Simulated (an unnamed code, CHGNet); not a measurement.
For Ge (P6₃/mmc, No. 194, 4 atoms in the cell; start mp-1007760; another form than the element's usual one), the machine-learned potential CHGNet-r²SCAN (trained on r²SCAN data) gives:

| Item | Result |
|---|---|
| lattice constant a | 3.985 Å |
| c axis length | 6.670 Å |

**Question.** What does LDA in the unnamed code (plane waves, PAW) give for the same quantities?

**Answer.** 
- lattice constant a: 3.959 Å (decreases by 0.7 %)
- lattice parameter c: 6.533 Å (decreases by 2.1 %)

Changes are worked out from the printed values.

Unless a cell is named, each level is at its own relaxed cell (CHGNet-r²SCAN 22.93, LDA 22.17 Å³/atom).

Caveats: the relaxation could not lower the start's symmetry, so the cell can be a saddle point above a distorted one (CHGNet-r²SCAN, LDA). The unnamed code's density-functional and Hartree–Fock values are scalar-relativistic unless marked +SOC, with PAW data made under PBE.

A start named mp-… is a Materials Project structure, which need not be a measured phase.

The unnamed code is an electronic-structure program.
